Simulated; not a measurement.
Input file:

```yaml
crystal:
  periodic: [false, false, false]
  atoms:
    - {symbol: B, position_ang: [0.000000, 0.000000, 1.240020]}
    - {symbol: Be, position_ang: [0.000000, 0.000000, -1.584707]}
    - {symbol: H, position_ang: [0.000000, 1.512796, 2.238098]}
    - {symbol: H, position_ang: [0.000000, -1.512796, 2.238099]}
    - {symbol: H, position_ang: [0.000000, 0.000000, -3.607280]}
basis:
  gaussian: {orbitals: STO-3G}
magnetization: {spin_polarized: true, initial_magnetization: 0}
hamiltonian: {xc: hf, pseudopotentials: {relativity: scalar}}
scf: {lower_state_search: light}
output: {forces: true, orbitals: {seedname: orbitals}}
```

```sh
$ dft run in.yaml --threads 1 --pin off --events-out ev --progress --plain --max-ram 2393MiB
```

The program prints:

```
158 factors; integrals over basis functions are off by at most 3.4e-4 eV
mean field evaluation 1: about -1084.8781 eV, gradient 1.4e1 eV
mean field evaluation 2: about -1084.9415 eV, gradient 1.4e1 eV
mean field evaluation 4: about -1088.6769 eV, gradient 2.5e0 eV
mean field evaluation 8: about -1088.8506 eV, gradient 7.5e-4 eV
mean field evaluation 16: about -1088.9222 eV, gradient 4.8e-1 eV
mean field evaluation 32: about -1089.0824 eV, gradient 4.1e-1 eV
mean field evaluation 64: about -1089.8111 eV, gradient 2.9e-1 eV
mean field evaluation 96: about -1088.8506 eV, gradient 5.5e-4 eV
mean field evaluation 128: about -1088.1359 eV, gradient 7.0e-1 eV
mean field -1089.92981691 eV, -40.0541819905 hartree, gradient 2.6e-5 eV, S^2 1.307488; 9 other end points of the search recorded, 0 dependent functions left out
the calculation of the forces begins
reference -1089.92981691 eV, -40.0541819905 hartree; 6, 6 occupied and 7, 7 virtual orbitals, 158 factors
Total energy: -1089.92981691 eV, -40.0541819905 hartree
Relativity: scalar
Atom 0 at     0.000000     0.000000     1.240020 Å, force    -0.000000    -0.000000     3.926474 eV/Å
Atom 1 at     0.000000     0.000000    -1.584707 Å, force     0.000000    -0.000000    -1.428007 eV/Å
Atom 2 at     0.000000     1.512796     2.238098 Å, force     0.000000    -3.895947    -2.696171 eV/Å
Atom 3 at     0.000000    -1.512796     2.238099 Å, force    -0.000000     3.895947    -2.696171 eV/Å
Atom 4 at     0.000000     0.000000    -3.607280 Å, force    -0.000000    -0.000000     2.893874 eV/Å
Dipole moment:    -0.000000    -0.000000    -0.021904 e Å
```

Forces (eV/Å):
```
B    0.000  0.000  3.926
Be   0.000  0.000 -1.428
H    0.000 -3.896 -2.696
H    0.000  3.896 -2.696
H    0.000  0.000  2.894
```

Ran on 1 thread of Arm Neoverse V1, shared host: 0.21 s wall, 0.14 GiB peak host memory.
